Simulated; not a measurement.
Program: an electronic-structure code. Geometries: PBE0-D4/def2-TZVP. ΔE: electronic, gas phase. CBS: MP2 limit from def2 TZ/QZ plus the TZ coupled-cluster correction, frozen cores. This one scheme is used for every species. DFT in def2-TZVPP. One conformer a species, not always the lowest.

`NC1(F)CC1` + H₂ → `FC1CC1` + NH₃  (hydrogenolysis of a C–N bond)

`NC1(F)CC1`:

Z-matrix (Å, degrees):
```
C
F 1 1.390
C 1 1.481 2 114.6
N 1 1.396 2 114.8 3 145.7
C 1 1.481 2 114.6 3 -68.7
H 3 1.082 1 117.7 2 146.3
H 3 1.082 1 116.9 2 0.8
H 4 1.012 1 112.0 2 61.8
H 4 1.012 1 112.0 2 -61.8
H 5 1.082 1 117.7 2 -146.3
H 5 1.082 1 116.9 2 -0.8
```

H₂:

Z-matrix (Å, degrees):
```
H
H 1 0.746
```

`FC1CC1`:

Z-matrix (Å, degrees):
```
C
C 1 1.482
C 1 1.482 2 61.3
F 1 1.365 2 117.6 3 -108.0
H 1 1.084 2 120.4 3 110.4
H 2 1.083 1 118.6 3 -109.0
H 2 1.083 1 116.4 3 106.8
H 3 1.083 1 116.4 2 -106.8
H 3 1.083 1 118.6 2 109.0
```

NH₃:

```xyz
4

N     0.171    0.041   -0.221
H     0.686   -0.229    0.608
H    -0.350    0.878    0.012
H    -0.507   -0.690   -0.400
```

**Question.** Is it downhill or uphill in electronic energy at CCSD(T)/CBS, and by how much? (An estimate is asked.)

**Answer.** The calculation gave: Downhill: ΔE = -50.2 kJ/mol.

**Question.** What do these levels give: PBE0-D4, ωB97M-V, HF/def2-TZVPP, HF/def2-QZVPP, MP2/CBS(def2), CCSD/CBS(def2)? (Best estimate.)

**Answer.** The program gave: PBE0-D4 -46.3, ωB97M-V -45.8, HF/def2-TZVPP -64.5, HF/def2-QZVPP -65.3, MP2/CBS(def2) -47.5, CCSD/CBS(def2) -54.6 kJ/mol.

Largest T1 diagnostic among the species: 0.010.

In def2-TZVPP, CCSD(T) changes the Hartree–Fock value by +15.4 kJ/mol (the triples alone add +4.3 kJ/mol) and MP2 changes it by +18.2 kJ/mol. From PBE to PBE0 (25 % exact exchange), in def2-TZVPP and without D4, ΔE moves by −3.3 kJ/mol.

Wall times of runs on species here (2 to 11 atoms): B97M-V/def2-TZVPP single point (3 runs), 0.15 to 10 s each on 2 threads; CCSD(T)/def2-QZVPP single point (2 runs), 0.15 to 10 s each on 2 threads; PBE0-D4/def2-TZVP relaxation (4 runs), 0.15 to 21 s each on 2 to 4 threads; MP2/def2-QZVPP single point (2 runs), 21 s each on 2 to 4 threads. They ran on AMD EPYC 7R13 or Arm Neoverse V1 (where recorded). Some hosts were shared, so the times are rough. The program was a development build.
